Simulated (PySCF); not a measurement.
Consider 1,2-epoxybutane, `CC[C@H]1CO1` (C4H8O). Atom numbers as in the mapped SMILES `[CH3:1][CH2:2][C@H:3]1[CH2:4][O:5]1`. These are map numbers, not IUPAC locants.

Computed at ωB97X-D3(BJ)/ma-def2-TZVP // PBE0-D3(BJ)/def2-SVP with PySCF (density fitting, grid level 2). Zero-point and thermal terms (298.15 K, 1 bar) come from unscaled PBE0-D3(BJ)/def2-SVP harmonic frequencies, with soft modes damped to free rotors in the entropy.

(1) What are the vertical and the adiabatic ionisation energy for forming the radical cation?

(2) Where does the unpaired spin of the relaxed radical cation sit?

(3) What oxidation potential follows in DMSO (IEF-PCM), given that Fc+/Fc comes at 4.53 V absolute with this functional and basis?

(4) How far is −ε(HOMO) from the vertical value by ΔSCF?

Answers

(1) 10.29 eV vertical and 9.87 eV adiabatic, the latter with zero-point energy.

(2) C4 (methylene carbon) 0.38, O5 (ether oxygen) 0.30, C3 (methine carbon) 0.25 (intrinsic atomic orbital populations).

(3) In the gas phase ΔG of oxidation is 9.842 eV, and solvation is -15.9 kJ/mol for the parent and -251.5 kJ/mol for the product, so the absolute potential is 7.40 V, or 2.87 V against Fc+/Fc. Fc+/Fc in DMSO, 4.53 V, is ωB97X-D3(BJ)/ma-def2-TZVP on PBE0-D3(BJ)/def2-SVP structures with GFN2-xTB thermal terms. Benchmark calculations put it near 5.0 V in acetonitrile and DMSO, so it is about 0.5 V low, and the value against it can read up to that much too high. The solvent is electrostatics only, on gas-phase structures; the absolute scale refers to an electron at rest in vacuum.

(4) −ε(HOMO) = 10.36 eV, which is 0.07 eV above the ΔSCF value.

The PySCF run behind this (13 atoms in its input) took 14 min on one thread of Arm Neoverse V1, with a peak memory of 0.81 GiB. The host was shared with other jobs, which can slow a run.
